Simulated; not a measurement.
Input:

Input:
```yaml
crystal:
  periodic: [false, false, false]
  atoms:
    - {symbol: C, position_ang: [1.26685564, 0.06866209, -0.09502111]}
    - {symbol: C, position_ang: [0.00340786, -0.07066892, 0.38584788]}
    - {symbol: C, position_ang: [-1.26850322, -0.03449626, -0.09152220]}
    - {symbol: H, position_ang: [1.52547013, -0.14430834, -1.14291967]}
    - {symbol: H, position_ang: [2.10459149, 0.36655019, 0.53354538]}
    - {symbol: H, position_ang: [-1.54432028, 0.53520516, -0.99135246]}
    - {symbol: H, position_ang: [-2.09630303, -0.53842847, 0.40489928]}
basis:
  gaussian:
    orbitals: def2-TZVPD
hamiltonian:
  xc: {name: PBE}
total_charge: -1
magnetization: {spin_polarized: true, initial_magnetization: 1}
output: {forces: true}
```

### Question
What final total energy does it print?

### Answer
-116.50151 Eh (PBE/def2-TZVPD). The basis has 147 functions.
